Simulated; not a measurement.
# C2H3Si (SMILES C#C[SiH2]) at U-r2SCAN/aug-cc-pVDZ

Aim: the energy change on altering one bond length of C2H3Si at U-r2SCAN/aug-cc-pVDZ, from 2 runs. 

Program for the calculation: unnamed code.

39 further runs of the same task are left out: 39 set aside as unsound or not needed. Runs told in other sessions of the task aren't counted.

## (1) The system as given

C2H3Si has 6 atoms, charge 0, and is taken as a doublet. As SMILES, `C#C[SiH2]`. Geometry: relaxed at PBE0-D4/def2-TZVP.

Bond lengths: C1–C2 1.210 Å, C2–Si3 1.803 Å, C1–H4 1.066 Å, Si3–H5 1.484 Å, Si3–H6 1.484 Å. Angles: C1–C2–Si3 174.9°, C2–C1–H4 179.3°, C2–Si3–H5 111.4°, C2–Si3–H6 111.4°, H5–Si3–H6 112.5°.

## (2) The energy at U-r2SCAN/aug-cc-pVDZ

Contents of molecule.yaml:

```yaml
crystal:
  periodic: [false, false, false]
  atoms:
    - {symbol: C, position_ang: [1.019700, -1.302300, 0.535000]}
    - {symbol: C, position_ang: [0.376000, -0.354500, 0.145700]}
    - {symbol: Si, position_ang: [-0.444500, 1.136900, -0.449500]}
    - {symbol: H, position_ang: [1.575400, -2.144400, 0.879400]}
    - {symbol: H, position_ang: [-1.137600, 0.894600, -1.738800]}
    - {symbol: H, position_ang: [-1.346900, 1.705600, 0.581800]}
basis:
  gaussian: {orbitals: aug-cc-pVDZ}
magnetization: {spin_polarized: true, initial_magnetization: 1}
hamiltonian: {xc: r2scan}
accuracy: high
output: {orbitals: {seedname: orbitals}}
```

On the command line:

```
$ dft run molecule.yaml --threads 1 --pin off --max-ram 2610MiB --events-out events.jsonl --progress --plain --runs-dir runs
```

The program printed:

```text
Warning: RAYON_NUM_THREADS=1 ignored (pool sized by the plan → 1); use --threads N
Functional definition: r2SCAN
  name "r2SCAN"
  parameter k0 = 0.174
  parameter k1 = 0.065
  parameter a1 = 4.9479
  exchange = r2scan_x(k0 = k0, k1 = k1, a1 = a1)
  correlation = r2scan_c
1869 factors; integrals over basis functions are off by at most 3.6e-9 eV
mean field evaluation 1: about -9985.6656 eV, gradient 3.8e1 eV
mean field evaluation 2: about -9939.1938 eV, gradient 8.6e1 eV
mean field evaluation 4: about -9992.3579 eV, gradient 2.3e1 eV
mean field evaluation 8: about -9995.2220 eV, gradient 2.9e-1 eV
mean field evaluation 16: about -9995.2234 eV, gradient 1.5e-3 eV
mean field -9995.22340301 eV, -367.3176850550 hartree, gradient 5.7e-8 eV, S^2 0.761054; 0 other end points of the search recorded, 0 dependent functions left out
reference -9995.22341419 eV, -367.3176854657 hartree; 15, 14 occupied and 85, 86 virtual orbitals, 1869 factors
Total energy: -9995.22341419 eV, -367.3176854657 hartree
```

Wall time 6.3 s (1 thread of AMD EPYC 9R45 (Zen 5), shared host); peak memory 0.43 GiB.

## (3) The distorted shape at the same level

Contents of run.yaml:

```yaml
crystal:
  periodic: [false, false, false]
  atoms:
    - symbol: C
      position_ang: [1.290425, -1.472913, 0.225605]
    - symbol: C
      position_ang: [0.646725, -0.525113, -0.163695]
    - symbol: Si
      position_ang: [-0.173775, 0.966287, -0.758895]
    - symbol: H
      position_ang: [1.846125, -2.315013, 0.570005]
    - symbol: H
      position_ang: [-0.866875, 0.723987, -2.048195]
    - symbol: H
      position_ang: [-1.346900, 1.705600, 0.581800]
basis:
  gaussian:
    orbitals: aug-cc-pVDZ
magnetization:
  spin_polarized: true
  initial_magnetization: 1
hamiltonian:
  xc: r2scan
accuracy: high
output:
  orbitals: {seedname: orbitals}
```

On the command line:

```
$ dft run run.yaml --threads 1 --pin off --max-ram 2610MiB --events-out events.jsonl --progress --plain --runs-dir runs
```

The program printed:

```text
Warning: RAYON_NUM_THREADS=1 ignored (pool sized by the plan → 1); use --threads N
Functional definition: r2SCAN
  name "r2SCAN"
  parameter k0 = 0.174
  parameter k1 = 0.065
  parameter a1 = 4.9479
  exchange = r2scan_x(k0 = k0, k1 = k1, a1 = a1)
  correlation = r2scan_c
1871 factors; integrals over basis functions are off by at most 3.4e-9 eV
mean field evaluation 1: about -9983.9680 eV, gradient 4.0e1 eV
mean field evaluation 2: about -9890.6630 eV, gradient 1.0e2 eV
mean field evaluation 4: about -9990.5022 eV, gradient 2.6e1 eV
mean field evaluation 8: about -9994.3084 eV, gradient 8.7e-2 eV
mean field evaluation 16: about -9994.3070 eV, gradient 4.1e-4 eV
mean field -9994.30702058 eV, -367.2840086216 hartree, gradient 7.9e-8 eV, S^2 0.759816; 0 other end points of the search recorded, 0 dependent functions left out
reference -9994.30703210 eV, -367.2840090450 hartree; 15, 14 occupied and 85, 86 virtual orbitals, 1871 factors
Total energy: -9994.30703210 eV, -367.2840090450 hartree
```

It took 6.6 s on 1 thread of AMD EPYC 9R45 (Zen 5), shared host; peak memory 0.43 GiB.

## (4) What came out

At U-r2SCAN/aug-cc-pVDZ:

| quantity | value |
| --- | --- |
| first shape: total energy | -367.31769 Eh |
| first shape: HOMO energy (highest over α and β) | -5.50 eV |
| first shape: LUMO energy (lowest over α and β) | -3.18 eV |
| first shape: ⟨S²⟩ | 0.761 |
| distorted shape: total energy | -367.28401 Eh |
| distorted shape: HOMO energy (highest over α and β) | -5.63 eV |
| distorted shape: LUMO energy (lowest over α and β) | -3.40 eV |
| distorted shape: ⟨S²⟩ | 0.760 |
| energy change with the Si3–H6 bond stretched from 1.484 to 1.929 Å | 0.916 eV |

**Reading.** With the Si3–H6 bond stretched from 1.484 to 1.929 Å the energy rises by 0.92 eV (21.1 kcal/mol). The first shape isn't relaxed at this level, so the change isn't measured from a minimum.
